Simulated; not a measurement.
Input:

Input:
```yaml
crystal:
  periodic: [false, false, false]
  atoms:
    - {symbol: C, position_ang: [1.28821393, 0.13704514, 0.01192045]}
    - {symbol: C, position_ang: [0.00466619, 0.47258385, 0.00111358]}
    - {symbol: H, position_ang: [1.60232982, -0.90099925, 0.01239769]}
    - {symbol: H, position_ang: [2.07098219, 0.88456380, 0.02066987]}
    - {symbol: H, position_ang: [-0.26121508, 1.52666987, 0.00110742]}
    - {symbol: C, position_ang: [-1.13838143, -0.49205935, -0.01137507]}
    - {symbol: H, position_ang: [-0.78875001, -1.52536103, -0.01056700]}
    - {symbol: H, position_ang: [-1.78307485, -0.34713453, 0.86039285]}
    - {symbol: H, position_ang: [-1.76726422, -0.34315674, -0.89395457]}
basis:
  gaussian:
    orbitals: def2-TZVPD
hamiltonian:
  xc: {name: PBE0}
total_charge: -1
magnetization: {spin_polarized: true, initial_magnetization: 1}
```

Question: Predict the final energy.

Answer: -117.74023 Eh (PBE0/def2-TZVPD). The basis has 165 functions.

This state (charge -1, doublet) is run at the B3LYP-D3(BJ)/def2-TZVP geometry of neutral singlet propene. The extra electron sits in an a′ orbital (a ²A′ state), not in the π* orbital. Propene does not bind an extra electron: only the finite basis holds it on the molecule, so the energy belongs to this basis and is not that of a stable anion.
